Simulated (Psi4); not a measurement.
# C5H6 (2-methyl-1-buten-3-yne) at DSD-PBEP86/def2-SVP (density fitting for correlation)

What is the energy change on altering one bond length of C5H6 (2-methyl-1-buten-3-yne) at DSD-PBEP86/def2-SVP (density fitting for correlation)? 

The results are computed with Psi4 1.11.

1 further run of the same task is left out (set aside as unsound or not needed).

### 1 The system as given

C5H6: 11 atoms, total charge 0, spin state singlet. SMILES: `C#CC(=C)C`. Geometry: relaxed at PBE0-D4/def2-TZVP.

Bond lengths: C1–C2 1.203 Å, C2–C3 1.426 Å, C3–C4 1.335 Å, C3–C5 1.500 Å, C1–H6 1.064 Å, C4–H7 1.084 Å, C4–H8 1.082 Å, C5–H9 1.093 Å, C5–H10 1.093 Å, C5–H11 1.090 Å. Some angles: C1–C2–C3 177.6°, C2–C3–C4 120.8°, C2–C3–C5 116.1°, C4–C3–C5 123.1°, C2–C1–H6 179.2°, C3–C4–H7 120.7°, C3–C4–H8 121.4°, C3–C5–H9 110.6°, C3–C5–H10 110.6°, C3–C5–H11 110.8°.

### 2 A single-point energy at DSD-PBEP86/def2-SVP (density fitting for correlation)

c5h6.xyz reads:

```xyz
11
C5H6
C     -1.345100     1.765600     1.023600
C     -0.786700     0.836000     0.502900
C     -0.073000    -0.237900    -0.105500
C     -0.718400    -1.309500    -0.570900
C      1.416500    -0.080200    -0.182900
H     -1.852900     2.580700     1.482100
H     -0.174900    -2.125300    -1.033200
H     -1.795300    -1.393800    -0.500600
H      1.842600     0.040200     0.816500
H      1.678700     0.815000    -0.752400
H      1.874100    -0.947800    -0.659100
```

c5h6.py reads:

```python
import psi4

psi4.set_memory('1600 MB')
psi4.set_num_threads(1)
psi4.set_output_file('psi4.out', False)

with open('c5h6.xyz') as f:
    atoms = ''.join(f.readlines()[2:])
mol = psi4.geometry('0 1\n' + atoms + 'symmetry c1')

options = {'basis': 'def2-SVP', 'puream': True, 'e_convergence': 1e-09, 'd_convergence': 1e-08, 'scf_type': 'pk', 'dft_radial_points': 99, 'dft_spherical_points': 590, 'num_frozen_docc': 5}
psi4.set_options(options)

e_tot, wfn = psi4.energy('dsd-pbep86', molecule=mol, return_wfn=True)
print('E =', round(e_tot, 9))
for k, v in sorted(psi4.core.scalar_variables().items()):
    print(f'{k:45s} {v:18.10f}')
```

Launch:

```bash
$ python c5h6.py
```

psi4.out:

```text
Psi4 1.11 release

   => Loading Basis Set <=

    Name: DEF2-SVP
    Role: ORBITAL
    Keyword: BASIS

         ---------------------------------------------------------
                                   SCF
                              RKS Reference
                        1 Threads,   1525 MiB Core
         ---------------------------------------------------------

  ==> Geometry <==

    Molecular point group: c1
    Full point group: C1

    Geometry (in Angstrom), charge = 0, multiplicity = 1:

       Center              X                  Y                   Z               Mass
    ------------   -----------------  -----------------  -----------------  -----------------
         C           -1.095341356285     1.604367235117     0.912245281423    12.000000000000
         C           -0.536941356285     0.674767235117     0.391545281423    12.000000000000
         C            0.176758643715    -0.399132764883    -0.216854718577    12.000000000000
         C           -0.468641356285    -1.470732764883    -0.682254718577    12.000000000000
         C            1.666258643715    -0.241432764883    -0.294254718577    12.000000000000
         H           -1.603141356285     2.419467235117     1.370745281423     1.007825032230
         H            0.074858643715    -2.286532764883    -1.144554718577     1.007825032230
         H           -1.545541356285    -1.555032764883    -0.611954718577     1.007825032230
         H            2.092358643715    -0.121032764883     0.705145281423     1.007825032230
         H            1.928458643715     0.653767235117    -0.863754718577     1.007825032230
         H            2.123858643715    -1.109032764883    -0.770454718577     1.007825032230

  Running in c1 symmetry.

  Rotational constants: A =      0.31534  B =      0.13523  C =      0.09633 [cm^-1]
  Rotational constants: A =   9453.80089  B =   4054.04088  C =   2887.78888 [MHz]
  Nuclear repulsion =  143.477209785200586

  Charge       = 0
  Multiplicity = 1
  Electrons    = 36
  Nalpha       = 18
  Nbeta        = 18

  ==> Algorithm <==

  SCF Algorithm Type is PK.
  DIIS enabled.
  MOM disabled.
  Fractional occupation disabled.
  Guess Type is SAD.
  Energy threshold   = 1.00e-09
  Density threshold  = 1.00e-08
  Integral threshold = 1.00e-12

  ==> Primary Basis <==

  Basis Set: DEF2-SVP
    Blend: DEF2-SVP
    Number of shells: 48
    Number of basis functions: 100
    Number of Cartesian functions: 105
    Spherical Harmonics?: true
    Max angular momentum: 2

  ==> DFT Potential <==

   => LibXC <=

    Version 7.1.2

   => Composite Functional: DSD-PBEP86 <=

    DSD-PBEP86 SCS Double Hybrid XC Functional (not dispersion corrected)

    Deriv               =              1
    GGA                 =           TRUE
    Meta                =          FALSE

    Exchange Hybrid     =           TRUE
    MP2 Hybrid          =           TRUE

   => Exchange Functionals <=

    0.2800     XC_GGA_X_PBE

   => Exact (HF) Exchange <=

    0.7200               HF

   => Correlation Functionals <=

    0.4400     XC_GGA_C_P86

   => MP2 Correlation <=

    MP2 SCS Hybrid      =           TRUE
    MP2 OS Alpha        =       0.510000
    MP2 SS Alpha        =       0.360000

   => LibXC Density Thresholds  <==

    XC_GGA_C_P86:  1.00E-15
    XC_GGA_X_PBE:  1.00E-15

   => Molecular Quadrature <=

    Radial Scheme          =       TREUTLER
    Pruning Scheme         =           NONE
    Nuclear Scheme         =       TREUTLER

    Blocking Scheme        =         OCTREE
    BS radius alpha        =              1
    Pruning alpha          =              1
    Radial Points          =             99
    Spherical Points       =            590
    Total Points           =         603390
    Total Blocks           =           4283
    Max Points             =            256
    Max Functions          =             99
    Weights Tolerance      =       1.00E-15

  ==> Integral Setup <==

  Using in-core PK algorithm.
   Calculation information:
      Number of atoms:                  11
      Number of AO shells:              48
      Number of primitives:             90
      Number of atomic orbitals:       105
      Number of basis functions:       100

      Integral cutoff                 1.00e-12
      Number of threads:                 1

  Performing in-core PK
  Using 25507550 doubles for integral storage.
  We computed 636919 shell quartets total.
  Whereas there are 692076 unique shell quartets.

  ==> DiskJK: Disk-Based J/K Matrices <==

    J tasked:                  Yes
    K tasked:                  Yes
    wK tasked:                  No
    Memory [MiB]:              762
    Schwarz Cutoff:          1E-12

  Cached 25.0% of DFT collocation blocks in 0.331 [GiB].

  Minimum eigenvalue in the overlap matrix is 8.1661761541E-04.
  Reciprocal condition number of the overlap matrix is 1.3845189894E-04.
    Using symmetric orthogonalization.

  ==> Pre-Iterations <==

  SCF Guess: Superposition of Atomic Densities via on-the-fly atomic UHF (no occupation information).

   -------------------------
    Irrep   Nso     Nmo
   -------------------------
     A        100     100
   -------------------------
    Total     100     100
   -------------------------

  ==> Iterations <==

                        Total Energy        Delta E     RMS |[F,P]|

   @RKS iter SAD:  -192.22610929879158   -1.92226e+02   0.00000e+00
   @RKS iter   1:  -192.98447705974650   -7.58368e-01   4.63988e-03 ADIIS/DIIS
   @RKS iter   2:  -193.08723526141364   -1.02758e-01   2.39523e-03 ADIIS/DIIS
   @RKS iter   3:  -193.11758499624807   -3.03497e-02   5.26498e-04 ADIIS/DIIS
   @RKS iter   4:  -193.11878236110255   -1.19736e-03   2.78817e-04 ADIIS/DIIS
   @RKS iter   5:  -193.11921126626706   -4.28905e-04   3.52148e-05 DIIS
   @RKS iter   6:  -193.11921833955969   -7.07329e-06   7.54041e-06 DIIS
   @RKS iter   7:  -193.11921889665692   -5.57097e-07   1.63981e-06 DIIS
   @RKS iter   8:  -193.11921892873718   -3.20803e-08   6.84665e-07 DIIS
   @RKS iter   9:  -193.11921893982233   -1.10851e-08   3.71410e-07 DIIS
   @RKS iter  10:  -193.11921893914891    6.73424e-10   1.23338e-07 DIIS
   @RKS iter  11:  -193.11921893947962   -3.30715e-10   4.57937e-08 DIIS
   @RKS iter  12:  -193.11921894339963   -3.92001e-09   1.70735e-08 DIIS
   @RKS iter  13:  -193.11921894340401   -4.37694e-12   4.09766e-09 DIIS
  Energy and wave function converged.

  ==> Post-Iterations <==

   Electrons on quadrature grid:
      Ntotal   =   35.9999984235 ; deviation = -1.576e-06

    Orbital Energies [Eh]
    ---------------------

    Doubly Occupied:

       1A    -10.894733     2A    -10.870824     3A    -10.869875
       4A    -10.866348     5A    -10.865059     6A     -1.010165
       7A     -0.910846     8A     -0.856491     9A     -0.746307
      10A     -0.644424    11A     -0.603470    12A     -0.559185
      13A     -0.531827    14A     -0.494637    15A     -0.474795
      16A     -0.409872    17A     -0.361522    18A     -0.311115

    Virtual:

      19A      0.063960    20A      0.142135    21A      0.150135
      22A      0.175354    23A      0.187009    24A      0.194448
      25A      0.202213    26A      0.253550    27A      0.263045
      28A      0.303298    29A      0.322680    30A      0.391795
      31A      0.434252    32A      0.456540    33A      0.519242
      34A      0.555296    35A      0.592138    36A      0.614889
      37A      0.633274    38A      0.677977    39A      0.690897
      40A      0.728289    41A      0.759776    42A      0.766081
      43A      0.787652    44A      0.792263    45A      0.809679
      46A      0.830028    47A      0.839007    48A      0.861413
      49A      0.869333    50A      0.914616    51A      0.928306
      52A      1.017625    53A      1.026132    54A      1.127301
      55A      1.212625    56A      1.294922    57A      1.323119
      58A      1.361255    59A      1.412654    60A      1.424294
      61A      1.578286    62A      1.635943    63A      1.649455
      64A      1.699933    65A      1.706246    66A      1.721638
      67A      1.768393    68A      1.795840    69A      1.843691
      70A      1.917339    71A      1.920611    72A      1.955241
      73A      1.984734    74A      2.000348    75A      2.090231
      76A      2.102326    77A      2.116749    78A      2.154125
      79A      2.165993    80A      2.196337    81A      2.299213
      82A      2.305083    83A      2.379048    84A      2.475348
      85A      2.495129    86A      2.510561    87A      2.549778
      88A      2.689042    89A      2.767177    90A      2.813905
      91A      2.912640    92A      2.965844    93A      3.076452
      94A      3.092272    95A      3.092786    96A      3.193200
      97A      3.195330    98A      3.392554    99A      3.543746
     100A      4.122546

    Final Occupation by Irrep:
              A
    DOCC [    18 ]
    NA   [    18 ]
    NB   [    18 ]

  @RKS Final Energy:  -193.11921894340401

   => Energetics <=

    Nuclear Repulsion Energy =            143.4772097852005857
    One-Electron Energy =                -542.6616421291485040
    Two-Electron Energy =                 214.4018120574856425
    DFT Exchange-Correlation Energy =      -8.3365986569416961
    Empirical Dispersion Energy =           0.0000000000000000
    VV10 Nonlocal Energy =                  0.0000000000000000
    Total Energy =                       -193.1192189434040074

Computation Completed

Properties will be evaluated at   0.000000,   0.000000,   0.000000 [a0]

Properties computed using the SCF density matrix

 Multipole Moments:

 ------------------------------------------------------------------------------------
     Multipole            Electronic (a.u.)      Nuclear  (a.u.)        Total (a.u.)
 ------------------------------------------------------------------------------------

 L = 1.  Multiply by 2.5417464519 to convert [e a0] to [Debye]
 Dipole X            :         -2.7157740            2.8788299            0.1630559
 Dipole Y            :          1.8016191           -1.8734358           -0.0718167
 Dipole Z            :          1.1796907           -1.2326114           -0.0529208
 Magnitude           :                                                    0.1858641

 ------------------------------------------------------------------------------------

	total time  =         40 seconds =       0.67 minutes

   => Loading Basis Set <=

    Name: (DEF2-SVP AUX)
    Role: RIFIT
    Keyword: DF_BASIS_MP2

	 --------------------------------------------------------
	                          DF-MP2
	      2nd-Order Density-Fitted Moller-Plesset Theory
	              RMP2 Wavefunction,   1 Threads

	 --------------------------------------------------------

   => Auxiliary Basis Set <=

  Basis Set: (DEF2-SVP AUX)
    Blend: DEF2-SVP-RI
    Number of shells: 116
    Number of basis functions: 324
    Number of Cartesian functions: 365
    Spherical Harmonics?: true
    Max angular momentum: 3

	 --------------------------------------------------------
	                 NBF =   100, NAUX =   324
	 --------------------------------------------------------
	   CLASS    FOCC     OCC    AOCC    AVIR     VIR    FVIR
	   PAIRS       5      18      13      82      82       0
	 --------------------------------------------------------

	-----------------------------------------------------------
	 ==================> DF-MP2 Energies <====================
	-----------------------------------------------------------
	 Reference Energy          =    -193.1192189434040074 [Eh]
	 Singles Energy            =      -0.0000000000000000 [Eh]
	 Same-Spin Energy          =      -0.1807767307023561 [Eh]
	 Opposite-Spin Energy      =      -0.5609905185521097 [Eh]
	 Correlation Energy        =      -0.7417672492544658 [Eh]
	 Total Energy              =    -193.8609861926584870 [Eh]
	-----------------------------------------------------------
	 ================> DF-SCS-MP2 Energies <==================
	-----------------------------------------------------------
	 SCS Same-Spin Scale       =       0.3600000000000000 [-]
	 SCS Opposite-Spin Scale   =       0.5100000000000000 [-]
	 SCS Same-Spin Energy      =      -0.0650796230528482 [Eh]
	 SCS Opposite-Spin Energy  =      -0.2861051644615760 [Eh]
	 SCS Correlation Energy    =      -0.7334475324966503 [Eh]
	 SCS Total Energy          =    -193.8526664759006621 [Eh]
	-----------------------------------------------------------

    DSD-PBEP86 Energy Summary
    -------------------------
    DFT Reference Energy                  =  -193.1192189434040074
    Scaled MP2 Correlation                =    -0.3511847875144242
    @Final double-hybrid DFT total energy =  -193.4704037309184343

	total time  =          0 seconds =       0.00 minutes
```

On the terminal:

```text
E = -193.470403731
CURRENT ENERGY                                   -193.4704037309
CURRENT REFERENCE ENERGY                         -193.1192189434
DD SOLVATION ENERGY                                 0.0000000000
DFT FUNCTIONAL TOTAL ENERGY                      -193.1192189434
DFT TOTAL ENERGY                                 -193.4704037309
DFT VV10 ENERGY                                     0.0000000000
DFT XC ENERGY                                      -8.3365986569
DOUBLE-HYBRID CORRECTION ENERGY                    -0.3511847875
DSD-PBEP86 DOUBLE-HYBRID CORRECTION ENERGY         -0.3511847875
DSD-PBEP86 TOTAL ENERGY                          -193.4704037309
GRID ELECTRONS ALPHA                               17.9999992118
GRID ELECTRONS BETA                                17.9999992118
GRID ELECTRONS TOTAL                               35.9999984235
NUCLEAR REPULSION ENERGY                          143.4772097852
ONE-ELECTRON ENERGY                              -542.6616421291
PCM POLARIZATION ENERGY                             0.0000000000
PE ENERGY                                           0.0000000000
SCF ITERATION ENERGY                             -193.1192189434
SCF ITERATIONS                                     13.0000000000
SCF TOTAL ENERGY                                 -193.1192189434
TWO-ELECTRON ENERGY                               214.4018120575
XC GRID RADIAL POINTS                              99.0000000000
XC GRID SPHERICAL POINTS                          590.0000000000
XC GRID TOTAL POINTS                           603390.0000000000
```

It took 43 s on 1 thread of Intel Xeon at 2.70GHz, shared host; peak memory 0.78 GiB.

(Continued in part 2 of 2.)
